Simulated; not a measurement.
Trial structure: BN, multiplicity 1; pre-relaxed with r2SCANh/def2-TZVP. The geometry shown is the pre-relaxed one.

```xyz
2

B      0.6605     0.0014     0.0032
N     -0.6605    -0.0014    -0.0032
```
Charge 0, spin multiplicity 1. The ground state of BN is a triplet; the singlet lies close above it and has strong multireference character.

The numbers are results of frozen-core CCSD(T)/def2-TZVP, restricted as run, not measurements.

Convergence was not reached. Cause: geometry relaxation stalled after 56 steps at max|allowed force component| = 1.41e2 eV/Å: a line search along the steepest descent rejected every trial down to a displacement of 9.8e-6 Å, where the energy changed by +7.01e0 eV against the -2.76e-3 eV the forces predict. Along the path the energy jumped back and forth between about -79.19 and -79.44 Eh, which points to a switch between electronic solutions; the quoted force is not a physical one.

It made 56 energy evaluations.
